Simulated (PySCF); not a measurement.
**Highest orbital energy against ionisation energy along group 16**

Calculated with PySCF 2.14, no spin-orbit coupling. Each cell gives −ε(HOMO) / ΔSCF in eV; NIST values include spin-orbit coupling, (s) semi-empirical, (t) theoretical.

| species | UHF | LDA | PBE | PBE0 | r2SCAN | NIST (lowest levels) |
| --- | --- | --- | --- | --- | --- | --- |
| O (def2-QZVPPD, non-relativistic) | 14.192 / 12.023 | 7.442 / 13.998 | 7.594 / 14.055 | 9.478 / 13.843 | 7.915 / 13.706 | 13.618 |
| S (def2-QZVPPD, non-relativistic) | 10.324 / 9.236 | 6.167 / 10.567 | 6.157 / 10.428 | 7.420 / 10.403 | 6.425 / 10.387 | 10.360 |
| Se (def2-QZVPPD, non-relativistic) | 9.498 / 8.587 | 5.849 / 9.925 | 5.753 / 9.681 | 6.908 / 9.668 | 6.032 / 9.719 | 9.752 |
| Te (def2-QZVPPD with the def2 core potential (28 electrons), ECP) | 8.497 / 7.734 | 5.402 / 9.003 | 5.272 / 8.733 | 6.289 / 8.731 | 5.508 / 8.750 | 9.010 |
| Po (def2-QZVPPD with the def2 core potential (60 electrons), ECP) | 7.967 / 7.266 | 5.163 / 8.612 | 4.993 / 8.309 | 5.943 / 8.287 | 5.192 / 8.257 | 8.418 |

Question: How far is −ε(HOMO) from ΔSCF on average for each method, and why?

Answer: UHF 1.13 eV; LDA -4.42 eV; PBE -4.29 eV; PBE0 -2.98 eV; r2SCAN -3.95 eV. Hartree-Fock orbital energies lack relaxation and so exceed the ΔSCF value; semilocal functionals have convex E(N) from self-interaction, so their HOMO lies far too high; exact exchange moves hybrids part of the way back.
